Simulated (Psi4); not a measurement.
# S2F2 (SMILES FSSF): OMP2/6-311+G(d,p) (density fitting for correlation), part 2 of 2

Psi4 1.11.

## (3) The doublet cation at the same level

File calc.py:

```python
import psi4

psi4.set_memory('2200 MB')
psi4.set_num_threads(1)
psi4.core.set_output_file('f2s2.out', False)

mol = psi4.geometry("""
1 2
F     -1.783750    -0.199930    -0.621590
S     -0.467670     0.764150    -0.632370
S      1.044990    -0.276390    -0.184720
F      1.206410    -0.287820     1.438680
units angstrom
symmetry c1
""")

psi4.set_options({
    'basis': '6-311+G**',
    'reference': 'uhf',
    'puream': True,
    'e_convergence': 1e-09,
    'd_convergence': 1e-08,
    'scf_type': 'pk',
    'num_frozen_docc': 12,
    'maxiter': 100,
})

e = psi4.energy('omp2')
print(f'omp2 energy: {e:.10f} Eh')
```

On the command line:

```console
python calc.py
```

f2s2.out:

```text
=> Loading Basis Set <=

    Name: 6-311+G**
    Role: ORBITAL
    Keyword: BASIS

         ---------------------------------------------------------
                                   SCF
                              UHF Reference
                        1 Threads,   2098 MiB Core
         ---------------------------------------------------------

  ==> Geometry <==

    Molecular point group: c1
    Full point group: C1

    Geometry (in Angstrom), charge = 1, multiplicity = 2:

       Center              X                  Y                   Z               Mass
    ------------   -----------------  -----------------  -----------------  -----------------
         F           -1.857219769958    -0.262007372986    -0.517601813373    18.998403162730
         S           -0.541139769958     0.702072627014    -0.528381813373    31.972071174400
         S            0.971520230042    -0.338467372986    -0.080731813373    31.972071174400
         F            1.132940230042    -0.349897372986     1.542668186627    18.998403162730

  Running in c1 symmetry.

  Rotational constants: A =      0.37924  B =      0.09241  C =      0.08556 [cm^-1]
  Rotational constants: A =  11369.40702  B =   2770.44703  C =   2565.10315 [MHz]
  Nuclear repulsion =  230.128319113788450

  Charge       = 1
  Multiplicity = 2
  Electrons    = 49
  Nalpha       = 25
  Nbeta        = 24

  ==> Algorithm <==

  SCF Algorithm Type is PK.
  DIIS enabled.
  MOM disabled.
  Fractional occupation disabled.
  Guess Type is SAD.
  Energy threshold   = 1.00e-09
  Density threshold  = 1.00e-08
  Integral threshold = 1.00e-12

  ==> Primary Basis <==

  Basis Set: 6-311+G**
    Blend: 6-311+G**
    Number of shells: 48
    Number of basis functions: 104
    Number of Cartesian functions: 108
    Spherical Harmonics?: true
    Max angular momentum: 2

  ==> Integral Setup <==

  Using in-core PK algorithm.
   Calculation information:
      Number of atoms:                   4
      Number of AO shells:              48
      Number of primitives:             88
      Number of atomic orbitals:       108
      Number of basis functions:       104

      Integral cutoff                 1.00e-12
      Number of threads:                 1

  Performing in-core PK
  Using 29817060 doubles for integral storage.
  We computed 528401 shell quartets total.
  Whereas there are 692076 unique shell quartets.

  ==> DiskJK: Disk-Based J/K Matrices <==

    J tasked:                  Yes
    K tasked:                  Yes
    wK tasked:                  No
    Memory [MiB]:             1573
    Schwarz Cutoff:          1E-12

  Minimum eigenvalue in the overlap matrix is 1.0516881574E-03.
  Reciprocal condition number of the overlap matrix is 1.7262210756E-04.
    Using symmetric orthogonalization.

  ==> Pre-Iterations <==

  SCF Guess: Superposition of Atomic Densities via on-the-fly atomic UHF (no occupation information).

   -------------------------
    Irrep   Nso     Nmo
   -------------------------
     A        104     104
   -------------------------
    Total     104     104
   -------------------------

  ==> Iterations <==

                        Total Energy        Delta E     RMS |[F,P]|

   @UHF iter SAD:  -993.60456611180439   -9.93605e+02   0.00000e+00
   @UHF iter   1:  -993.37557688250558    2.28989e-01   5.16737e-03 DIIS/ADIIS
   @UHF iter   2:  -993.48353478278159   -1.07958e-01   3.29786e-03 DIIS/ADIIS
   @UHF iter   3:  -993.52292504130753   -3.93903e-02   8.46531e-04 DIIS/ADIIS
   @UHF iter   4:  -993.52760512922839   -4.68009e-03   2.63907e-04 DIIS/ADIIS
   @UHF iter   5:  -993.52905189497005   -1.44677e-03   1.11525e-04 DIIS/ADIIS
   @UHF iter   6:  -993.52939881838461   -3.46923e-04   4.90888e-05 DIIS
   @UHF iter   7:  -993.52948104053246   -8.22221e-05   2.34902e-05 DIIS
   @UHF iter   8:  -993.52950904084923   -2.80003e-05   1.48497e-05 DIIS
   @UHF iter   9:  -993.52952631252606   -1.72717e-05   8.81999e-06 DIIS
   @UHF iter  10:  -993.52953374595450   -7.43343e-06   4.55852e-06 DIIS
   @UHF iter  11:  -993.52953518133972   -1.43539e-06   2.08381e-06 DIIS
   @UHF iter  12:  -993.52953535864594   -1.77306e-07   1.06555e-06 DIIS
   @UHF iter  13:  -993.52953539596444   -3.73185e-08   6.67981e-07 DIIS
   @UHF iter  14:  -993.52953540993235   -1.39679e-08   4.38820e-07 DIIS
   @UHF iter  15:  -993.52953541742590   -7.49355e-09   2.01296e-07 DIIS
   @UHF iter  16:  -993.52953541908664   -1.66074e-09   9.40246e-08 DIIS
   @UHF iter  17:  -993.52953541933095   -2.44313e-10   5.00574e-08 DIIS
   @UHF iter  18:  -993.52953541942009   -8.91305e-11   2.47497e-08 DIIS
   @UHF iter  19:  -993.52953541944760   -2.75122e-11   1.56604e-08 DIIS
   @UHF iter  20:  -993.52953541946113   -1.35287e-11   1.23639e-08 DIIS
   @UHF iter  21:  -993.52953541947068   -9.54969e-12   1.23590e-08 DIIS
   @UHF iter  22:  -993.52953541947170   -1.02318e-12   1.22831e-08 DIIS
   @UHF iter  23:  -993.52953541945089    2.08047e-11   1.01337e-08 DIIS
   @UHF iter  24:  -993.52953541944066    1.02318e-11   8.55521e-09 DIIS
  Energy and wave function converged.

  ==> Post-Iterations <==

   @Spin Contamination Metric:   7.271865573E-02
   @S^2 Expected:                7.500000000E-01
   @S^2 Observed:                8.227186557E-01
   @S   Expected:                5.000000000E-01
   @S   Observed:                5.000000000E-01

    Orbital Energies [Eh]
    ---------------------

    Alpha Occupied:

[... 32 lines left out ...]
    Final Occupation by Irrep:
[... 6 lines left out ...]
  @UHF Final Energy:  -993.52953541944066
[... 3 lines left out ...]
    Nuclear Repulsion Energy =            230.1283191137884501
    One-Electron Energy =               -1820.8079211428475901
    Two-Electron Energy =                 597.1500666096185341
    Total Energy =                       -993.5295354194406627
[... 23 lines left out ...]
 Dipole X            :         -0.1539992            0.6946095            0.5406103
 Dipole Y            :         -0.1301367            0.5868381            0.4567014
 Dipole Z            :          0.2179919           -0.9830746           -0.7650827
[... 47 lines left out ...]
  DIE_IF_NOT_CONVERGED          => (empty)
[... 9 lines left out ...]
  E_CONVERGENCE                 => 1e-09           !
[... 16 lines left out ...]
  LS_THC_WEIGHTS_TOLERANCE      => (empty)
[... 1 line left out ...]
  MAX_MOGRAD_CONVERGENCE        => (empty)
[... 1 line left out ...]
  MBIS_D_CONVERGENCE            => (empty)
[... 30 lines left out ...]
  PCG_CONVERGENCE               => (empty)
[... 21 lines left out ...]
  RESTRICTED_UOCC               => (empty)
  RMS_MOGRAD_CONVERGENCE        => (empty)
  R_CONVERGENCE                 => (empty)
  SCF_TYPE                      => PK              !
  SCREENING                     => (empty)
  SCS_TYPE                      => (empty)
  SOCC                          => (empty)
  SOS_TYPE                      => (empty)
  TRIPLES_IABC_TYPE             => (empty)
  WFN                           => (empty)
  WFN_TYPE                      => DF-OMP2         !
  WRITER_FILE_LABEL             => (empty)
  ZORA_BASIS_TOLERANCE          => (empty)
  ZORA_NR_DEBUG                 => (empty)
  ZORA_PRUNING_SCHEME           => (empty)
  ZORA_RADIAL_POINTS            => (empty)
  ZORA_SPHERICAL_POINTS         => (empty)

	Warning: cc_lambda option is changed to TRUE
	For this residual convergence, default PCG convergence is:     1.00e-07
	For this energy convergence, default RMS orbital gradient is:     3.16e-07
	For this energy convergence, default MAX orbital gradient is:     2.00e-06

 ==============================================================================
 ==============================================================================
 ==============================================================================

                      DF-OMP2 (DF-OO-MP2)

 ==============================================================================
 ==============================================================================
 ==============================================================================

	MO Hessian type is changed to 'APPROX_DIAG'
	MO spaces...

	 FC   AOCC   BOCC  AVIR   BVIR   FV
	------------------------------------------
	 12    13    12    79     80     0
	Number of basis functions in the DF-HF basis: 500
	Number of basis functions in the DF-CC basis: 506

	Minimum required memory for amplitudes:     24.14 MB

	Computing DF-MP2 energy using SCF MOs (Canonical DF-MP2)...
	=======================================================================
	Nuclear Repulsion Energy (a.u.)    :   230.12831911378845
	DF-HF Energy (a.u.)                :  -993.52953541944066
	REF Energy (a.u.)                  :  -993.52953541944066
	Alpha-Alpha Contribution (a.u.)    :    -0.09062649401082
	Alpha-Beta Contribution (a.u.)     :    -0.49373816578474
	Beta-Beta Contribution (a.u.)      :    -0.09114901896316
	Scaled_SS Correlation Energy (a.u.):    -0.06059183765799
	Scaled_OS Correlation Energy (a.u.):    -0.59248579894169
	DF-SCS-MP2 Total Energy (a.u.)     :  -994.18261305604028
	DF-SOS-MP2 Total Energy (a.u.)     :  -994.17139503496082
	DF-SCS(N)-MP2 Total Energy (a.u.)  :  -993.84946032227481
	DF-MP2 Correlation Energy (a.u.)   :    -0.67551367875872
	DF-MP2 Total Energy (a.u.)         :  -994.20504909819942
	=======================================================================

	Number of alpha independent-pairs:2131
	Number of beta independent-pairs :2064

 ==============================================================================
 ================ Performing DF-OMP2 iterations... ============================
 ==============================================================================
	            Minimizing DF-MP2-L Functional
	            ------------------------------
 Iter       E_total           DE           RMS MO Grad      MAX MO Grad      RMS T2
 ----    ---------------    ----------     -----------      -----------     ----------
	successfully fired up coupled DIIS...
   1     -994.2216395119     -1.66e-02       2.12e-03         4.29e-02        2.31e-05
   2     -994.2261997869     -4.56e-03       1.28e-03         4.01e-02        1.40e-05
   3     -994.2290925117     -2.89e-03       9.41e-04         2.80e-02        1.39e-05
[... 6 lines of this table left out ...]
  10     -994.2332551197     -6.31e-06       5.09e-05         2.09e-03        8.48e-07
[... 24 lines of further cycles ...]
  35     -994.2332790421     -4.82e-10       3.68e-07         9.86e-06        1.07e-08
  36     -994.2332790425     -4.22e-10       3.03e-07         6.37e-06        1.10e-08
  37     -994.2332790429     -3.86e-10       2.22e-07         4.61e-06        9.95e-09
[... 6 lines of this table left out ...]
  44     -994.2332790434     -8.98e-12       5.00e-08         1.29e-06        6.04e-10

 ==============================================================================
 ======================== DF-OMP2 ITERATIONS ARE CONVERGED ====================
 ==============================================================================

	Computing MP2 energy using optimized MOs...
	=======================================================================
	Nuclear Repulsion Energy (a.u.)    :   230.12831911378845
	DF-HF Energy (a.u.)                :  -993.52953541944066
	REF Energy (a.u.)                  :  -993.48957003967485
	Alpha-Alpha Contribution (a.u.)    :    -0.10102022202427
	Alpha-Beta Contribution (a.u.)     :    -0.53779472779062
	Beta-Beta Contribution (a.u.)      :    -0.10489405253403
	Scaled_SS Correlation Energy (a.u.):    -0.06863809151943
	Scaled_OS Correlation Energy (a.u.):    -0.64535367334875
	DF-SCS-MP2 Total Energy (a.u.)     :  -994.20356180454303
	DF-SOS-MP2 Total Energy (a.u.)     :  -994.13492371302357
	DF-SCS(N)-MP2 Total Energy (a.u.)  :  -993.85197916289746
	DF-MP2 Correlation Energy (a.u.)   :    -0.70374362258315
	DF-MP2 Total Energy (a.u.)         :  -994.23327904202381
	=======================================================================

	=======================================================================
	================ DF-OMP2 FINAL RESULTS ================================
	=======================================================================
	Nuclear Repulsion Energy (a.u.)    :   230.12831911378845
	DF-HF Energy (a.u.)                :  -993.52953541944066
	REF Energy (a.u.)                  :  -993.48957003967485
	DF-SCS-OMP2 Total Energy (a.u.)    :  -994.20356180454303
	DF-SOS-OMP2 Total Energy (a.u.)    :  -994.13492371302357
	DF-SCS(N)-OMP2 Total Energy (a.u.) :  -993.85197916289746
	DF-OMP2 Correlation Energy (a.u.)  :    -0.70374362397729
	Edfomp2 - Eref (a.u.)              :    -0.74370900374311
	DF-OMP2 Total Energy (a.u.)        :  -994.23327904341795
	=======================================================================

	total time  =        118 seconds =       1.97 minutes
```

On the terminal:

```text
omp2 energy: -994.2332790434 Eh
```

It took 2.1 min on 1 thread of Intel Xeon at 2.60GHz (Ice Lake), shared host; peak memory 0.41 GiB.

## (4) Results

This closing draws on all 2 parts.

At OMP2/6-311+G** (density fitting for correlation), 12 core orbitals frozen:

| quantity | value |
| --- | --- |
| singlet S2F2: total energy | -994.62727 Eh |
| singlet S2F2: HOMO energy (Hartree–Fock orbitals) | -11.85 eV |
| singlet S2F2: LUMO energy (Hartree–Fock orbitals) | 1.66 eV |
| singlet S2F2: HOMO–LUMO gap (Hartree–Fock orbitals) | 13.51 eV |
| singlet S2F2: correlation energy (12 core orbitals frozen) | -701.6 mEh |
| doublet cation: total energy | -994.23328 Eh |
| doublet cation: HOMO energy (Hartree–Fock orbitals) (highest over α and β) | -18.22 eV |
| doublet cation: LUMO energy (Hartree–Fock orbitals) (lowest over α and β) | -9.76 eV |
| doublet cation: correlation energy (12 core orbitals frozen) | -703.7 mEh |
| doublet cation: ⟨S²⟩ of the reference determinant | 0.823 |
| vertical ionisation energy (to the doublet cation) | 10.721 eV |

**Reading.** The vertical ionisation energy comes to 10.72 eV (247 kcal/mol).
